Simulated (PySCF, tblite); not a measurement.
# CH₄OSi: diradical character, part 3 of 4

tblite 0.8.0 and PySCF 2.14.0. Atoms count from 0. Earlier steps stand in the parts before.

### 13 Diradical character: CASSCF and SC-NEVPT2/def2-TZVP (2,2), geometry of multiplicity 1

The job: settings as JSON, then the geometry in Å.

```
{"job": {"kind": "cas", "basis": "def2-TZVP", "active": "magnetic"}, "charge": 0, "high_spin_multiplicity": 3}
C      0.889890    -0.490082     0.335482
O      1.701599     0.041067    -0.530510
Si    -0.921959     0.113260     0.122438
H      2.598102    -0.304578    -0.373968
H     -1.247430     1.112279    -0.951562
H     -1.709030    -1.136944    -0.110134
H     -1.304404     0.674806     1.454196
```

Level: CASSCF and SC-NEVPT2/def2-TZVP spin states, gas phase.

Output:

```text
start orbitals: natural orbitals of the high-spin HF determinant (converged)
active space: 2 electrons in 2 orbitals, 15 closed; orbitals optimised for multiplicities 3 1
macro   0  E = -403.9279172564  dE =  0.000e+00  |g| = 1.977e-01
macro   1  E = -403.9319508376  dE = -4.034e-03  |g| = 6.109e-02
macro   2  E = -403.9324769391  dE = -5.261e-04  |g| = 3.531e-02
macro   3  E = -403.9325513397  dE = -7.440e-05  |g| = 1.033e-02
macro   4  E = -403.9325618590  dE = -1.052e-05  |g| = 2.810e-03
macro   5  E = -403.9325638233  dE = -1.964e-06  |g| = 1.339e-03
macro   6  E = -403.9325644280  dE = -6.047e-07  |g| = 8.270e-04
macro   7  E = -403.9325645969  dE = -1.689e-07  |g| = 3.470e-04
macro   8  E = -403.9325646244  dE = -2.747e-08  |g| = 1.325e-04
CASSCF converged, mean energy = -403.9325646244
2S+1 = 3  root 0  E(CAS) = -403.92409838  E(NEVPT2) = -404.39455857  occupations 1.000 1.000
2S+1 = 1  root 0  E(CAS) = -403.94103087  E(NEVPT2) = -404.42271515  occupations 1.931 0.069
2S+1 = 1  root 1  E(CAS) = -403.84252645  E(NEVPT2) = -404.34658299  occupations 1.000 1.000
2S+1 = 1  root 2  E(CAS) = -403.71703488  E(NEVPT2) = -404.23056106  occupations 1.931 0.069
D(spin-spin) = 0.6223 cm-1, E/D = 0.126
D(spin-orbit) = -0.0427 cm-1, D(total) = 0.5821 cm-1, E/D = 0.134
```

It took 6 s on 1 thread of Arm Neoverse N1, shared host; peak memory 0.34 GiB.

Key values:

```csv
quantity,value
low less high spin (NEVPT2),-17.7 kcal/mol
diradical index y0,0.07
zero-field D,0.582 cm⁻¹
```

### 14 Diradical character: CASSCF and SC-NEVPT2/def2-TZVP (2,2), geometry of multiplicity 1

Settings changed since step 13:

```diff
@@ -1,2 +1,2 @@
-{"job": {"kind": "cas", "basis": "def2-TZVP", "active": "magnetic"}, "charge": 0, "high_spin_multiplicity": 3}
+{"job": {"kind": "cas", "basis": "def2-TZVP", "active": "natural", "max": 8, "thr": 0.006, "orbitals": "low"}, "charge": 0, "high_spin_multiplicity": 3}
 C      0.889890    -0.490082     0.335482
```

Level: CASSCF and SC-NEVPT2/def2-TZVP spin states, gas phase.

Output:

```text
start orbitals: natural orbitals of the high-spin HF determinant (converged)
active space: 2 electrons in 2 orbitals, 15 closed; orbitals optimised for multiplicities 1
macro   0  E = -403.9282731536  dE =  0.000e+00  |g| = 3.951e-01
macro   1  E = -403.9456577492  dE = -1.738e-02  |g| = 1.174e-01
macro   2  E = -403.9510377440  dE = -5.380e-03  |g| = 1.113e-01
macro   3  E = -403.9528301242  dE = -1.792e-03  |g| = 7.149e-02
macro   4  E = -403.9534115256  dE = -5.814e-04  |g| = 2.407e-02
macro   5  E = -403.9535040706  dE = -9.254e-05  |g| = 1.313e-02
macro   6  E = -403.9535315311  dE = -2.746e-05  |g| = 7.295e-03
macro   7  E = -403.9535383163  dE = -6.785e-06  |g| = 3.867e-03
macro   8  E = -403.9535397433  dE = -1.427e-06  |g| = 1.944e-03
macro   9  E = -403.9535400668  dE = -3.236e-07  |g| = 9.160e-04
macro  10  E = -403.9535401191  dE = -5.222e-08  |g| = 4.228e-04
macro  11  E = -403.9535401293  dE = -1.027e-08  |g| = 1.764e-04
CASSCF converged, mean energy = -403.9535401293
2S+1 = 3  root 0  E(CAS) = -403.75051240  E(NEVPT2) = -404.30212115  occupations 1.000 1.000
2S+1 = 1  root 0  E(CAS) = -403.95354013  E(NEVPT2) = -404.41764715  occupations 1.949 0.051
2S+1 = 1  root 1  E(CAS) = -403.52721206  E(NEVPT2) = -404.26120192  occupations 1.000 1.000
2S+1 = 1  root 2  E(CAS) = -403.24701387  E(NEVPT2) = -404.11080504  occupations 1.949 0.051
D(spin-spin) = -1.1542 cm-1, E/D = 0.069
D(spin-orbit) = 0.0014 cm-1, D(total) = -1.1549 cm-1, E/D = 0.069
```

Wall time 3.8 s (1 thread of Arm Neoverse N1, shared host); peak memory 0.34 GiB.

J and the spin gap of this run are not to be taken as properties: the orbitals were optimised for multiplicity 1 alone, so the other state lies too high.

### 15 Diradical character: HF/def2-TZVP, geometry of multiplicity 1

The job: settings as JSON, then the geometry in Å.

```
{"job": {"kind": "bs", "xc": "HF", "basis": "def2-TZVP", "rks": true, "grid": 1}, "charge": 0, "high_spin_multiplicity": 3}
C      0.889890    -0.490082     0.335482
O      1.701599     0.041067    -0.530510
Si    -0.921959     0.113260     0.122438
H      2.598102    -0.304578    -0.373968
H     -1.247430     1.112279    -0.951562
H     -1.709030    -1.136944    -0.110134
H     -1.304404     0.674806     1.454196
```

Method: HF/def2-TZVP high-spin, broken-symmetry and restricted single points, gas phase.

Output:

```text
high-spin state, multiplicity 3
final grid: 55832 points
cycle   1  E = -403.8427386628  dE =  6.883e-02  |g| = 3.273e-01  |ddm| = 1.491e+00
cycle   2  E = -403.9116689435  dE = -6.893e-02  |g| = 1.602e-01  |ddm| = 4.645e-01
cycle   3  E = -403.9263055353  dE = -1.464e-02  |g| = 6.473e-02  |ddm| = 1.190e-01
cycle   4  E = -403.9317057664  dE = -5.400e-03  |g| = 2.654e-02  |ddm| = 1.053e-01
cycle   5  E = -403.9331715535  dE = -1.466e-03  |g| = 1.434e-02  |ddm| = 5.194e-02
cycle   6  E = -403.9337430977  dE = -5.715e-04  |g| = 6.674e-03  |ddm| = 3.449e-02
cycle   7  E = -403.9338767553  dE = -1.337e-04  |g| = 2.834e-03  |ddm| = 1.757e-02
cycle   8  E = -403.9339002903  dE = -2.354e-05  |g| = 9.592e-04  |ddm| = 7.922e-03
cycle   9  E = -403.9339025285  dE = -2.238e-06  |g| = 2.649e-04  |ddm| = 2.312e-03
cycle  10  E = -403.9339026667  dE = -1.383e-07  |g| = 9.080e-05  |ddm| = 5.348e-04
cycle  11  E = -403.9339026820  dE = -1.527e-08  |g| = 2.610e-05  |ddm| = 1.923e-04
cycle  12  E = -403.9339026833  dE = -1.264e-09  |g| = 9.387e-06  |ddm| = 5.417e-05
converged SCF energy = -403.9339026833

broken-symmetry state, M_S = 0, start: spins of the second site flipped
final grid: 26664 points
cycle   1  E = -403.9221107799  dE = -2.578e-02  |g| = 6.323e-02  |ddm| = 1.892e-01
cycle   2  E = -403.9308353809  dE = -8.725e-03  |g| = 3.887e-02  |ddm| = 1.008e-01
cycle   3  E = -403.9368674229  dE = -6.032e-03  |g| = 2.505e-02  |ddm| = 1.075e-01
cycle   4  E = -403.9389397253  dE = -2.072e-03  |g| = 1.737e-02  |ddm| = 5.502e-02
cycle   5  E = -403.9409685062  dE = -2.029e-03  |g| = 7.015e-03  |ddm| = 9.572e-02
cycle   6  E = -403.9412722791  dE = -3.038e-04  |g| = 3.161e-03  |ddm| = 3.704e-02
cycle   7  E = -403.9413486959  dE = -7.642e-05  |g| = 8.898e-04  |ddm| = 2.609e-02
cycle   8  E = -403.9413519113  dE = -3.215e-06  |g| = 2.845e-04  |ddm| = 5.972e-03
cycle   9  E = -403.9413520535  dE = -1.422e-07  |g| = 1.208e-04  |ddm| = 7.209e-04
cycle  10  E = -403.9413520871  dE = -3.357e-08  |g| = 4.990e-05  |ddm| = 3.596e-04
cycle  11  E = -403.9413520933  dE = -6.269e-09  |g| = 1.842e-05  |ddm| = 1.694e-04
converged SCF energy = -403.9413520933

<S^2> high spin = 2.0165, broken symmetry = 0.4980
E(HS) - E(BS) = 1634.96 cm-1
J_noodleman = -1634.96 cm-1
J_unprojected = -817.48 cm-1
J_yamaguchi = -1076.73 cm-1

restricted closed-shell singlet
final grid: 26664 points
cycle   1  E = -403.9343089039  dE = -1.333e-02  |g| = 5.901e-02  |ddm| = 3.143e-01
cycle   2  E = -403.9355637862  dE = -1.255e-03  |g| = 3.320e-02  |ddm| = 7.646e-02
cycle   3  E = -403.9358446120  dE = -2.808e-04  |g| = 1.164e-02  |ddm| = 2.573e-02
cycle   4  E = -403.9359499107  dE = -1.053e-04  |g| = 3.821e-03  |ddm| = 2.283e-02
cycle   5  E = -403.9359598164  dE = -9.906e-06  |g| = 9.479e-04  |ddm| = 6.961e-03
cycle   6  E = -403.9359604985  dE = -6.820e-07  |g| = 2.594e-04  |ddm| = 2.323e-03
cycle   7  E = -403.9359605477  dE = -4.929e-08  |g| = 9.319e-05  |ddm| = 7.393e-04
cycle   8  E = -403.9359605551  dE = -7.393e-09  |g| = 2.850e-05  |ddm| = 2.702e-04
converged SCF energy = -403.9359605551
```

Wall time 3.5 s (1 thread of Arm Neoverse N1, shared host); peak memory 0.34 GiB.

Key values:

```csv
quantity,value
J (Yamaguchi),-1077 cm⁻¹
"low less high spin, projected",-6.2 kcal/mol
closed shell less high spin (no spin gap: the broken-symmetry state lies far lower),-1.3 kcal/mol
```

### 16 Diradical character: M06-2X/def2-TZVP, geometry of multiplicity 1

Settings changed since step 15:

```diff
@@ -1,2 +1,2 @@
-{"job": {"kind": "bs", "xc": "HF", "basis": "def2-TZVP", "rks": true, "grid": 1}, "charge": 0, "high_spin_multiplicity": 3}
+{"job": {"kind": "bs", "xc": "M06-2X", "basis": "def2-TZVP", "rks": true, "grid": 2}, "charge": 0, "high_spin_multiplicity": 3}
 C      0.889890    -0.490082     0.335482
```

Method: M06-2X/def2-TZVP high-spin, broken-symmetry and restricted single points, gas phase.

Output:

```text
high-spin state, multiplicity 3
final grid: 55832 points
cycle   1  E = -405.0545007792  dE = -1.701e-02  |g| = 3.872e-02  |ddm| = 2.207e-01
cycle   2  E = -405.0553788591  dE = -8.781e-04  |g| = 2.722e-02  |ddm| = 6.235e-02
cycle   3  E = -405.0557356105  dE = -3.568e-04  |g| = 1.244e-02  |ddm| = 2.020e-02
cycle   4  E = -405.0558426212  dE = -1.070e-04  |g| = 4.266e-03  |ddm| = 1.262e-02
cycle   5  E = -405.0558729416  dE = -3.032e-05  |g| = 1.920e-03  |ddm| = 8.287e-03
cycle   6  E = -405.0558798996  dE = -6.958e-06  |g| = 6.576e-04  |ddm| = 4.622e-03
cycle   7  E = -405.0558806038  dE = -7.042e-07  |g| = 2.728e-04  |ddm| = 1.385e-03
cycle   8  E = -405.0558807138  dE = -1.100e-07  |g| = 8.173e-05  |ddm| = 4.532e-04
cycle   9  E = -405.0558807287  dE = -1.488e-08  |g| = 2.097e-05  |ddm| = 1.887e-04
cycle  10  E = -405.0558807297  dE = -1.005e-09  |g| = 8.109e-06  |ddm| = 4.532e-05
converged SCF energy = -405.0558807297

broken-symmetry state, M_S = 0, start: spins of the second site flipped
final grid: 55832 points
cycle   1  E = -405.0583483423  dE = -2.740e-02  |g| = 5.789e-02  |ddm| = 2.834e-01
cycle   2  E = -405.0689823715  dE = -1.063e-02  |g| = 4.130e-02  |ddm| = 1.537e-01
cycle   3  E = -405.0733997790  dE = -4.417e-03  |g| = 3.623e-02  |ddm| = 8.704e-02
cycle   4  E = -405.0795098914  dE = -6.110e-03  |g| = 1.728e-02  |ddm| = 1.596e-01
cycle   5  E = -405.0820375965  dE = -2.528e-03  |g| = 1.213e-02  |ddm| = 1.072e-01
cycle   6  E = -405.0835711376  dE = -1.534e-03  |g| = 7.634e-03  |ddm| = 9.993e-02
cycle   7  E = -405.0843268189  dE = -7.557e-04  |g| = 5.673e-03  |ddm| = 7.725e-02
cycle   8  E = -405.0846964491  dE = -3.696e-04  |g| = 3.207e-03  |ddm| = 5.842e-02
cycle   9  E = -405.0849260742  dE = -2.296e-04  |g| = 2.311e-03  |ddm| = 6.899e-02
cycle  10  E = -405.0849523991  dE = -2.632e-05  |g| = 7.814e-04  |ddm| = 1.631e-02
cycle  11  E = -405.0849671280  dE = -1.473e-05  |g| = 9.769e-04  |ddm| = 1.838e-02
cycle  12  E = -405.0849695960  dE = -2.468e-06  |g| = 3.285e-04  |ddm| = 7.205e-03
cycle  13  E = -405.0849698481  dE = -2.522e-07  |g| = 1.890e-04  |ddm| = 1.823e-03
cycle  14  E = -405.0849699388  dE = -9.067e-08  |g| = 2.188e-05  |ddm| = 1.683e-03
cycle  15  E = -405.0849699403  dE = -1.537e-09  |g| = 1.584e-05  |ddm| = 1.123e-04
converged SCF energy = -405.0849699403

<S^2> high spin = 2.0071, broken symmetry = 0.0000
E(HS) - E(BS) = 6384.34 cm-1
J_noodleman = -6384.34 cm-1
J_unprojected = -3192.17 cm-1
J_yamaguchi = -3180.94 cm-1

restricted closed-shell singlet
final grid: 55832 points
cycle   1  E = -405.0824207710  dE = -8.762e-03  |g| = 1.097e-01  |ddm| = 3.359e-01
cycle   2  E = -405.0813552399  dE =  1.066e-03  |g| = 1.431e-01  |ddm| = 1.362e-01
cycle   3  E = -405.0849308005  dE = -3.576e-03  |g| = 1.025e-02  |ddm| = 6.909e-02
cycle   4  E = -405.0849635021  dE = -3.270e-05  |g| = 4.018e-03  |ddm| = 1.252e-02
cycle   5  E = -405.0849691940  dE = -5.692e-06  |g| = 1.333e-03  |ddm| = 4.862e-03
cycle   6  E = -405.0849699015  dE = -7.075e-07  |g| = 3.179e-04  |ddm| = 2.094e-03
cycle   7  E = -405.0849699388  dE = -3.729e-08  |g| = 8.277e-05  |ddm| = 5.321e-04
cycle   8  E = -405.0849699411  dE = -2.334e-09  |g| = 1.593e-05  |ddm| = 1.365e-04
converged SCF energy = -405.0849699411
```

Wall time 40 s (1 thread of Arm Neoverse N1, shared host); peak memory 0.47 GiB.

The broken-symmetry state collapsed to a closed shell, so its J has no meaning.

In short:

```csv
quantity,value
closed shell less high spin,-18.3 kcal/mol
```

### 17 Diradical character: TPSSh/def2-TZVP, geometry of multiplicity 1

Settings changed since step 16:

```diff
@@ -1,2 +1,2 @@
-{"job": {"kind": "bs", "xc": "M06-2X", "basis": "def2-TZVP", "rks": true, "grid": 2}, "charge": 0, "high_spin_multiplicity": 3}
+{"job": {"kind": "bs", "xc": "TPSSh", "basis": "def2-TZVP", "rks": true, "grid": 2}, "charge": 0, "high_spin_multiplicity": 3}
 C      0.889890    -0.490082     0.335482
```

With the program's defaults for keys left out, this is: TPSSh/def2-TZVP high-spin, broken-symmetry and restricted single points, gas phase.

Output:

```text
high-spin state, multiplicity 3
final grid: 55832 points
cycle   1  E = -405.1584871258  dE = -1.987e-02  |g| = 5.748e-02  |ddm| = 2.401e-01
cycle   2  E = -405.1569523975  dE =  1.535e-03  |g| = 8.966e-02  |ddm| = 1.037e-01
cycle   3  E = -405.1602333243  dE = -3.281e-03  |g| = 1.283e-02  |ddm| = 5.024e-02
cycle   4  E = -405.1602964163  dE = -6.309e-05  |g| = 4.608e-03  |ddm| = 1.286e-02
cycle   5  E = -405.1603098713  dE = -1.346e-05  |g| = 1.677e-03  |ddm| = 6.032e-03
cycle   6  E = -405.1603115881  dE = -1.717e-06  |g| = 7.906e-04  |ddm| = 2.218e-03
cycle   7  E = -405.1603119815  dE = -3.934e-07  |g| = 1.463e-04  |ddm| = 1.017e-03
cycle   8  E = -405.1603120024  dE = -2.092e-08  |g| = 5.568e-05  |ddm| = 2.343e-04
cycle   9  E = -405.1603120042  dE = -1.760e-09  |g| = 1.262e-05  |ddm| = 5.697e-05
converged SCF energy = -405.1603120042

broken-symmetry state, M_S = 0, start: spins of the second site flipped
final grid: 55832 points
cycle   1  E = -405.1793808831  dE = -3.854e-02  |g| = 7.576e-02  |ddm| = 5.028e-01
cycle   2  E = -405.1800658230  dE = -6.849e-04  |g| = 9.984e-02  |ddm| = 1.278e-01
cycle   3  E = -405.1837793917  dE = -3.714e-03  |g| = 3.089e-02  |ddm| = 6.572e-02
cycle   4  E = -405.1845387062  dE = -7.593e-04  |g| = 1.153e-02  |ddm| = 4.476e-02
cycle   5  E = -405.1848544182  dE = -3.157e-04  |g| = 7.805e-03  |ddm| = 3.595e-02
cycle   6  E = -405.1850881323  dE = -2.337e-04  |g| = 3.602e-03  |ddm| = 4.696e-02
cycle   7  E = -405.1851704997  dE = -8.237e-05  |g| = 1.509e-03  |ddm| = 3.460e-02
cycle   8  E = -405.1851848327  dE = -1.433e-05  |g| = 6.001e-04  |ddm| = 1.417e-02
cycle   9  E = -405.1851885989  dE = -3.766e-06  |g| = 2.510e-04  |ddm| = 8.162e-03
cycle  10  E = -405.1851894371  dE = -8.381e-07  |g| = 6.156e-05  |ddm| = 5.026e-03
cycle  11  E = -405.1851894789  dE = -4.179e-08  |g| = 1.514e-05  |ddm| = 1.544e-03
cycle  12  E = -405.1851894795  dE = -6.821e-10  |g| = 9.818e-06  |ddm| = 9.430e-05
converged SCF energy = -405.1851894795

<S^2> high spin = 2.0073, broken symmetry = 0.1913
E(HS) - E(BS) = 5459.97 cm-1
J_noodleman = -5459.97 cm-1
J_unprojected = -2729.99 cm-1
J_yamaguchi = -3006.63 cm-1

restricted closed-shell singlet
final grid: 55832 points
cycle   1  E = -405.1805737567  dE = -6.051e-03  |g| = 1.352e-01  |ddm| = 4.805e-01
cycle   2  E = -405.1712305331  dE =  9.343e-03  |g| = 2.611e-01  |ddm| = 2.832e-01
cycle   3  E = -405.1844462786  dE = -1.322e-02  |g| = 3.160e-02  |ddm| = 1.469e-01
cycle   4  E = -405.1846716875  dE = -2.254e-04  |g| = 6.235e-03  |ddm| = 3.483e-02
cycle   5  E = -405.1846804276  dE = -8.740e-06  |g| = 1.610e-03  |ddm| = 7.645e-03
cycle   6  E = -405.1846811172  dE = -6.896e-07  |g| = 3.731e-04  |ddm| = 2.248e-03
cycle   7  E = -405.1846811518  dE = -3.460e-08  |g| = 6.646e-05  |ddm| = 4.807e-04
cycle   8  E = -405.1846811526  dE = -8.274e-10  |g| = 5.556e-06  |ddm| = 6.051e-05
converged SCF energy = -405.1846811526
```

It took 37 s on 1 thread of Arm Neoverse N1, shared host; peak memory 0.47 GiB.

J and the spin gap of this run are not to be taken as properties: the broken-symmetry state has ⟨S²⟩ 0.19 where antiparallel sites give about 1.0, so the electrons meant to stay apart are largely paired.

In short:

```csv
quantity,value
closed shell less high spin,-15.3 kcal/mol
```

### 18 Diradical character: CASSCF and SC-NEVPT2/pcseg-1 (2,2), geometry of multiplicity 1

Settings changed since step 17:

```diff
@@ -1,2 +1,2 @@
-{"job": {"kind": "bs", "xc": "TPSSh", "basis": "def2-TZVP", "rks": true, "grid": 2}, "charge": 0, "high_spin_multiplicity": 3}
+{"job": {"kind": "cas", "basis": "pcseg-1", "active": "magnetic", "max": 6, "thr": 0.005, "orbitals": "low", "conv": 0.003, "x2c": false}, "charge": 0, "high_spin_multiplicity": 3}
 C      0.889890    -0.490082     0.335482
```

With the program's defaults for keys left out, this is: CASSCF and SC-NEVPT2/pcseg-1 spin states, gas phase.

Output:

```text
start orbitals: natural orbitals of the high-spin HF determinant (converged)
active space: 2 electrons in 2 orbitals, 15 closed; orbitals optimised for multiplicities 1
macro   0  E = -403.8179394354  dE =  0.000e+00  |g| = 3.532e-01
macro   1  E = -403.8313156091  dE = -1.338e-02  |g| = 1.025e-01
macro   2  E = -403.8353860143  dE = -4.070e-03  |g| = 9.356e-02
macro   3  E = -403.8371489345  dE = -1.763e-03  |g| = 6.706e-02
macro   4  E = -403.8377311853  dE = -5.823e-04  |g| = 2.296e-02
macro   5  E = -403.8378372754  dE = -1.061e-04  |g| = 1.261e-02
macro   6  E = -403.8378595386  dE = -2.226e-05  |g| = 6.737e-03
macro   7  E = -403.8378667158  dE = -7.177e-06  |g| = 3.734e-03
macro   8  E = -403.8378681088  dE = -1.393e-06  |g| = 2.155e-03
CASSCF converged, mean energy = -403.8378681088
2S+1 = 3  root 0  E(CAS) = -403.62370610  E(NEVPT2) = -404.09504992  occupations 1.000 1.000
2S+1 = 1  root 0  E(CAS) = -403.83786811  E(NEVPT2) = -404.20957001  occupations 1.958 0.042
2S+1 = 1  root 1  E(CAS) = -403.41026817  E(NEVPT2) = -404.04612935  occupations 1.000 1.000
2S+1 = 1  root 2  E(CAS) = -403.09763982  E(NEVPT2) = -403.83677751  occupations 1.958 0.042
D(spin-spin) = -1.1372 cm-1, E/D = 0.092
D(spin-orbit) = -0.0018 cm-1, D(total) = -1.1363 cm-1, E/D = 0.091
```

Run time: 1.8 s. Hardware: 1 thread of Arm Neoverse N1, shared host; peak memory 0.47 GiB.

J and the spin gap of this run are not to be taken as properties: the orbitals were optimised for multiplicity 1 alone, so the other state lies too high.

### 19 Diradical character: CASSCF and SC-NEVPT2/def2-TZVP (2,2) in methanol, geometry of multiplicity 1

The job: settings as JSON, then the geometry in Å.

```
{"job": {"kind": "cas", "basis": "def2-TZVP", "active": "natural", "max": 8, "solvent": "methanol"}, "charge": 0, "high_spin_multiplicity": 3}
C      0.889890    -0.490082     0.335482
O      1.701599     0.041067    -0.530510
Si    -0.921959     0.113260     0.122438
H      2.598102    -0.304578    -0.373968
H     -1.247430     1.112279    -0.951562
H     -1.709030    -1.136944    -0.110134
H     -1.304404     0.674806     1.454196
```

Level: CASSCF and SC-NEVPT2/def2-TZVP spin states, IEF-PCM methanol.

Output:

```text
start orbitals: natural orbitals of the high-spin HF determinant (converged)
active space: 2 electrons in 2 orbitals, 15 closed; orbitals optimised for multiplicities 3 1
macro   0  E = -403.9337895563  dE =  0.000e+00  |g| = 1.972e-01
macro   1  E = -403.9378002934  dE = -4.011e-03  |g| = 6.172e-02
macro   2  E = -403.9383265854  dE = -5.263e-04  |g| = 3.569e-02
macro   3  E = -403.9384023159  dE = -7.573e-05  |g| = 1.014e-02
macro   4  E = -403.9384128663  dE = -1.055e-05  |g| = 2.848e-03
macro   5  E = -403.9384148765  dE = -2.010e-06  |g| = 1.363e-03
macro   6  E = -403.9384154947  dE = -6.182e-07  |g| = 8.305e-04
macro   7  E = -403.9384156668  dE = -1.721e-07  |g| = 3.487e-04
macro   8  E = -403.9384156946  dE = -2.781e-08  |g| = 1.331e-04
CASSCF converged, mean energy = -403.9384156946
2S+1 = 3  root 0  E(CAS) = -403.93045004  E(NEVPT2) = -404.40103914  occupations 1.000 1.000
2S+1 = 1  root 0  E(CAS) = -403.94638135  E(NEVPT2) = -404.42821170  occupations 1.930 0.070
2S+1 = 1  root 1  E(CAS) = -403.84948634  E(NEVPT2) = -404.35344425  occupations 1.000 1.000
2S+1 = 1  root 2  E(CAS) = -403.72575190  E(NEVPT2) = -404.23905950  occupations 1.930 0.070
D(spin-spin) = 0.6165 cm-1, E/D = 0.126
D(spin-orbit) = -0.0442 cm-1, D(total) = 0.5748 cm-1, E/D = 0.133
```

Run time: 6.5 s. Hardware: 1 thread of Arm Neoverse N1, shared host; peak memory 0.47 GiB.

The solvent's field is frozen at that of the high-spin determinant; only differences between these total energies have meaning.

In short:

```csv
quantity,value
low less high spin (NEVPT2),-17.1 kcal/mol
diradical index y0,0.07
zero-field D,0.575 cm⁻¹
```

(Part 3 of 4 ends here.)
